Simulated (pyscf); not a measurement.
One exchange (O–H and Ga–H to O–Ga and H–H) on the singlet surface with elements of a group swapped. The two saddles differ in kind: with P, one P–OH bond is strongly stretched, while with As all three As–O bonds stay near their normal length. In both products the oxygen of one OH group also binds Ga, closing a four-membered ring, and the reaction energies are for these ring forms. ωB97M-D3(BJ)/def2-TZVP, eV, from the separated reactants. PySCF, gas phase, ωB97X-D3(BJ)/def2-SVP geometries.

```
step                                         barrier  reaction energy  imaginary mode (i cm⁻¹)
-------------------------------------------  -------  ---------------  -----------------------
HO–P(OH)–OH + GaH₃ → HO–P(OH)–O–GaH₂ + H₂        ___              ___                      385
HO–As(OH)–OH + GaH₃ → HO–As(OH)–O–GaH₂ + H₂     0.40            -0.97                     1352
```

**Question.** Complete the blanks.

**Answer.** 
- HO–P(OH)–OH + GaH₃ → HO–P(OH)–O–GaH₂ + H₂, barrier: 0.07
- HO–P(OH)–OH + GaH₃ → HO–P(OH)–O–GaH₂ + H₂, reaction energy: -0.99

Row 1: On the reactant side the descent ends in an adduct with a Ga–O contact (not fully relaxed), 0.79 eV under the separated species and 0.75 eV under the saddle at ωB97X-D3(BJ)/def2-TZVP. On the product side the descent ends in the ring form of the product beside H₂ (not fully relaxed), 0.06 eV under the separated species and 1.20 eV under the saddle at ωB97X-D3(BJ)/def2-TZVP. Row 2: On the reactant side the descent ends in an adduct with a Ga–O contact (not fully relaxed), 0.75 eV under the separated species and 1.03 eV under the saddle at ωB97X-D3(BJ)/def2-TZVP. Each row is the saddle that its search found, so the gap between the two barriers isn't the effect of swapping P for As alone. Elements up to Kr have no core potential and no relativistic terms here.
